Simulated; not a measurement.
in.yaml

```yaml
crystal:
  periodic: [false, false, false]
  atoms:
    - {symbol: Al, position_ang: [0.000000, 0.000000, 0.549968]}
    - {symbol: N, position_ang: [0.000000, 0.000000, -2.680032]}
    - {symbol: H, position_ang: [0.000000, 0.000000, 2.130063]}
basis:
  gaussian: {orbitals: 6-31G}
magnetization: {spin_polarized: false, initial_magnetization: 1}
correlation: {method: fic_mrcisd_q, electrons: outside_noble_gas, active_space: {window: {electrons: 3, orbitals: 3}}}
```

```sh
$ dft run in.yaml --threads 1 --pin off --events-out ev --progress --plain --max-ram 2393MiB
```

Q: Roughly how long does this take on 1 thread of Arm Neoverse V1, shared host, and how much host memory?

A: 2.4 s wall and 0.15 GiB.

```
302 factors; integrals over basis functions are off by at most 1.8e-4 eV
mean field evaluation 1: about -8060.4673 eV, gradient 4.2e1 eV
mean field evaluation 2: about -8060.4747 eV, gradient 4.2e1 eV
mean field evaluation 4: about -8062.2091 eV, gradient 4.2e1 eV
mean field evaluation 8: about -8072.5051 eV, gradient 7.5e0 eV
mean field evaluation 16: about -8072.9089 eV, gradient 2.6e-1 eV
mean field evaluation 32: about -8072.2623 eV, gradient 1.8e-3 eV
mean field evaluation 64: about -8072.5649 eV, gradient 3.0e-1 eV
mean field evaluation 96: about -8072.5308 eV, gradient 6.5e-4 eV
mean field evaluation 128: about -8072.9083 eV, gradient 2.1e-1 eV
mean field evaluation 160: about -8071.6431 eV, gradient 1.0e1 eV
...
contracted CI cycle  11: correlation -2.58647369 eV, -0.0950511548 hartree, residual 9.34e-2 eV
contracted CI cycle  12: correlation -2.58690041 eV, -0.0950668367 hartree, residual 7.13e-2 eV
contracted CI cycle  13: correlation -2.58713262 eV, -0.0950753700 hartree, residual 5.33e-2 eV
contracted CI cycle  14: correlation -2.58726300 eV, -0.0950801615 hartree, residual 3.88e-2 eV
contracted CI cycle  15: correlation -2.58732366 eV, -0.0950823909 hartree, residual 2.42e-2 eV
contracted CI cycle  16: correlation -2.58733813 eV, -0.0950829226 hartree, residual 1.18e-2 eV
contracted CI cycle  17: correlation -2.58734228 eV, -0.0950830749 hartree, residual 5.80e-3 eV
contracted CI cycle  18: correlation -2.58734354 eV, -0.0950831215 hartree, residual 3.51e-3 eV
contracted CI cycle  19: correlation -2.58734398 eV, -0.0950831376 hartree, residual 1.83e-3 eV
contracted CI cycle  20: correlation -2.58734408 eV, -0.0950831414 hartree, residual 7.67e-4 eV
state -8073.20455368 eV, -296.6847951333 hartree; corrected -8076.15652667 eV, -296.7932781396 hartree
state -8073.20455368 eV, -296.6847951333 hartree; corrected -8076.15652667 eV, -296.7932781396 hartree
the orbitals are reached from a further start. From the first start the search ends at -8073.53444072 eV, -296.6969182581 hartree
WARN: the results are in doubt because another end's mean lies 0.330 eV lower, and its corrected mean 0.050 eV higher
Total energy: -8076.15652667 eV, -296.7932781396 hartree
In doubt: another end's mean lies 0.330 eV lower, and its corrected mean 0.050 eV higher
```
